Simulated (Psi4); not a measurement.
# U-wB97X-D/cc-pVDZ (sweep point 1) run of [C2H2F2]+ (SMILES [CH2+][C](F)F)

What is the vertical ionisation energy of [C2H2F2]+ at U-wB97X-D/cc-pVDZ (sweep point 1)? 

The results are computed with Psi4 1.11.

### Step 1. The molecule

[C2H2F2]+ has 6 atoms, charge +1, and is taken as a doublet. SMILES: `[CH2+][C](F)F`. Geometry: relaxed at GFN2-xTB. This is one conformer, not always the lowest.

Bond lengths: C1–C2 1.388 Å, C2–F3 1.276 Å, C2–F4 1.276 Å, C1–H5 1.090 Å, C1–H6 1.090 Å. Angles: C1–C2–F3 123.4°, C1–C2–F4 123.5°, F3–C2–F4 113.1°, C2–C1–H5 120.5°, C2–C1–H6 120.4°, H5–C1–H6 119.1°.

### Step 2. A single-point energy at U-wB97X-D/cc-pVDZ (sweep point 1)

File calc.in:

```
memory 1600 MB

molecule molecule1 {
  1 2
  C     -0.311240     0.627880    -0.251470
  C      0.269710    -0.543000     0.216990
  F     -0.401710    -1.524620     0.680470
  F      1.529160    -0.747770     0.228470
  H      0.308060     1.437100    -0.637380
  H     -1.393960     0.750410    -0.237080
  symmetry c1
}

set reference uks
set puream true
set scf_type pk
set dft_radial_points 99
set dft_spherical_points 590
set maxiter 150

result, w = energy('wb97x-d/cc-pVDZ', return_wfn=True)
print_variables()
```

Launch:

```bash
psi4 calc.in calc.out -n 1
```

calc.out:

```text
[...]
  Running in c1 symmetry.
[...]
  Nuclear repulsion =  118.497686943311933
[...]
  Multiplicity = 2
[...]
  Nalpha       = 16
  Nbeta        = 15
[...]
    Number of basis functions: 66
[...]
   @UKS iter   1:  -276.56587191206853   -2.08108e-02   5.78053e-03 DIIS/ADIIS
[...]
   @UKS iter   9:  -276.63241353213095   -7.41034e-09   9.70113e-07 DIIS
[...]
   @S^2 Observed:                7.522121123E-01
[...]
    Orbital Energies [Eh]
    ---------------------
    Alpha Occupied:
       1A    -25.180667     2A    -25.180540     3A    -10.822359
       4A    -10.657175     5A     -1.726494     6A     -1.658177
       7A     -1.208636     8A     -1.044265     9A     -0.982131
      10A     -0.938045    11A     -0.926341    12A     -0.840411
      13A     -0.831060    14A     -0.817520    15A     -0.794192
      16A     -0.672984
    Alpha Virtual:
      17A     -0.234953    18A     -0.065338    19A     -0.065088
      20A     -0.021570    21A      0.060629    22A      0.090943
      23A      0.262484    24A      0.282442    25A      0.290048
[...]
  @UKS Final Energy:  -276.63241353213095
   => Energetics <=
    Nuclear Repulsion Energy =            118.4976869433119333
    One-Electron Energy =                -607.0981428642623996
    Two-Electron Energy =                 234.5409586559605373
    DFT Exchange-Correlation Energy =     -22.5719836122126267
    Empirical Dispersion Energy =          -0.0009326549283616
    VV10 Nonlocal Energy =                  0.0000000000000000
    Total Energy =                       -276.6324135321309541
[...]
 Multipole Moments:
 ------------------------------------------------------------------------------------
     Multipole            Electronic (a.u.)      Nuclear  (a.u.)        Total (a.u.)
 ------------------------------------------------------------------------------------
 L = 1.  Multiply by 2.5417464519 to convert [e a0] to [Debye]
 Dipole X            :          1.3859843           -2.0779374           -0.6919531
 Dipole Y            :         -2.7909417            4.1870476            1.3961059
 Dipole Z            :          1.1158326           -1.6742951           -0.5584624
 Magnitude           :                                                    1.6552314
[...]
```

Wall time 17 s (1 thread of Intel Xeon Platinum 8488C (Sapphire Rapids), shared host); peak memory 0.86 GiB.

### Step 3. Singlet [C2H2F2]2+ at the same level

File calc.inp:

```
memory 1.6 GB

molecule m {
  2 1
  C     -0.311240     0.627880    -0.251470
  C      0.269710    -0.543000     0.216990
  F     -0.401710    -1.524620     0.680470
  F      1.529160    -0.747770     0.228470
  H      0.308060     1.437100    -0.637380
  H     -1.393960     0.750410    -0.237080
  units angstrom
  symmetry c1
}

set basis cc-pVDZ
set puream true
set scf_type pk
set dft_radial_points 99
set dft_spherical_points 590

energy("wb97x-d")
```

Launch:

```bash
psi4 -n 1 calc.inp calc.out
```

calc.out:

```text
[...]
  Running in c1 symmetry.
[...]
  Nuclear repulsion =  118.497686943311933
[...]
  Multiplicity = 1
[...]
  Nalpha       = 15
  Nbeta        = 15
[...]
    Number of basis functions: 66
[...]
   @RKS iter   1:  -275.82998100865922    7.15080e-01   6.55103e-03 ADIIS/DIIS
[...]
   @RKS iter   9:  -275.92305780861443   -2.27163e-08   2.95695e-07 DIIS
[...]
    Orbital Energies [Eh]
    ---------------------
    Doubly Occupied:
       1A    -25.487314     2A    -25.487206     3A    -11.151542
       4A    -11.058364     5A     -2.018346     6A     -1.948929
       7A     -1.539505     8A     -1.332146     9A     -1.272543
      10A     -1.240214    11A     -1.215459    12A     -1.144384
      13A     -1.116612    14A     -1.110006    15A     -1.089335
[...]
  @RKS Final Energy:  -275.92305780861443
   => Energetics <=
    Nuclear Repulsion Energy =            118.4976869433119333
    One-Electron Energy =                -597.1358773266431399
    Two-Electron Energy =                 225.0422602506131966
    DFT Exchange-Correlation Energy =     -22.3261950209680187
    Empirical Dispersion Energy =          -0.0009326549283616
    VV10 Nonlocal Energy =                  0.0000000000000000
    Total Energy =                       -275.9230578086144305
[...]
 Multipole Moments:
 ------------------------------------------------------------------------------------
     Multipole            Electronic (a.u.)      Nuclear  (a.u.)        Total (a.u.)
 ------------------------------------------------------------------------------------
 L = 1.  Multiply by 2.5417464519 to convert [e a0] to [Debye]
 Dipole X            :          0.7538922           -2.0779374           -1.3240452
 Dipole Y            :         -1.5171744            4.1870476            2.6698732
 Dipole Z            :          0.6060371           -1.6742951           -1.0682580
 Magnitude           :                                                    3.1658322
[...]
```

Wall time 14 s (1 thread of Intel Xeon Platinum 8488C (Sapphire Rapids), shared host); peak memory 0.85 GiB.

### Step 4. What came out

At U-wB97X-D/cc-pVDZ (sweep point 1):

| quantity | value |
| --- | --- |
| doublet [C2H2F2]+: total energy | -276.63241 Eh |
| doublet [C2H2F2]+: HOMO energy (highest over α and β) | -18.31 eV |
| doublet [C2H2F2]+: LUMO energy (lowest over α and β) | -10.53 eV |
| doublet [C2H2F2]+: dispersion energy | -2.45 kJ/mol |
| doublet [C2H2F2]+: ⟨S²⟩ | 0.752 |
| singlet [C2H2F2]2+: total energy | -275.92306 Eh |
| singlet [C2H2F2]2+: HOMO energy | -29.64 eV |
| singlet [C2H2F2]2+: LUMO energy | -20.16 eV |
| singlet [C2H2F2]2+: HOMO–LUMO gap | 9.48 eV |
| singlet [C2H2F2]2+: dispersion energy | -2.45 kJ/mol |
| vertical ionisation energy (to the singlet dication) | 19.303 eV |

What this shows: Removing an electron at fixed nuclei costs 19.30 eV (1862 kJ/mol). Only the singlet of the ionised species was computed; a triplet could lie lower.
